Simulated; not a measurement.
# Cubic perovskite CsSnBr3

All values below come from PBE0 (plane waves, PAW).

Numerical settings: plane-wave cutoff 500 eV, 6×6×6 k mesh, Fermi–Dirac smearing 0.05 eV, scalar-relativistic PAW data made under PBE.

Cell (relaxed with PBEsol):

```xyz
5
Lattice="5.7609 0.0000 0.0000 0.0000 5.7609 0.0000 0.0000 0.0000 5.7609" Properties=species:S:1:pos:R:3 pbc="T T T"
Cs     0.0000     0.0000     0.0000
Sn     2.8804     2.8804     2.8804
Br     2.8804     0.0000     2.8804
Br     0.0000     2.8804     2.8804
Br     2.8804     2.8804     0.0000
```

```yaml
band_gap: 1.19 eV (on the SCF k mesh)
```

Note: cell and atoms aren't relaxed at this level (pressure 1.2 GPa).

Spin–orbit coupling is not included.

Computed values are for the static lattice.
